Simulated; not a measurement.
Input (B3LYP/def2-TZVPD):

Input:
```yaml
crystal:
  periodic: [false, false, false]
  atoms:
    - {symbol: N, position_ang: [-0.00000000, -0.00000000, -0.13023549]}
    - {symbol: H, position_ang: [0.00000000, 0.00000000, 0.91164840]}
basis:
  gaussian:
    orbitals: def2-TZVPD
hamiltonian:
  xc: {name: B3LYP}
total_charge: 1
magnetization: {spin_polarized: true, initial_magnetization: 1}
```

Output:

```
Functional definition: B3LYP
integrals: 0.00 GiB planned
230 factors; their error is unknown
mean field: 0.08 GiB planned
mean field evaluation 1: about -1488.0202 eV, gradient 2.0e1 eV
mean field evaluation 2: about -1488.8191 eV, gradient 1.4e1 eV
mean field evaluation 4: about -1489.6159 eV, gradient 9.0e-2 eV
mean field evaluation 8: about -1489.6076 eV, gradient 1.2e-3 eV
mean field evaluation 16: about -1489.6494 eV, gradient 5.6e-1 eV
mean field evaluation 32: about -1489.6076 eV, gradient 5.7e-5 eV
mean field -1489.65799546 eV, -54.7439216069 hartree, gradient 1.3e-5 eV, S^2 1.019079; 5 other end points of the search recorded, 0 dependent functions left out
reference -1489.65810158 eV, -54.7439255065 hartree; 4, 3 occupied and 42, 43 virtual orbitals, 230 factors
Total energy: -1489.65810158 eV, -54.7439255065 hartree
```

This state (charge 1, doublet) is run at the relaxed geometry of the species with charge 0 and multiplicity 3.

The determinant is spin-contaminated: <S^2> is 1.02 against 0.75 for a pure state.
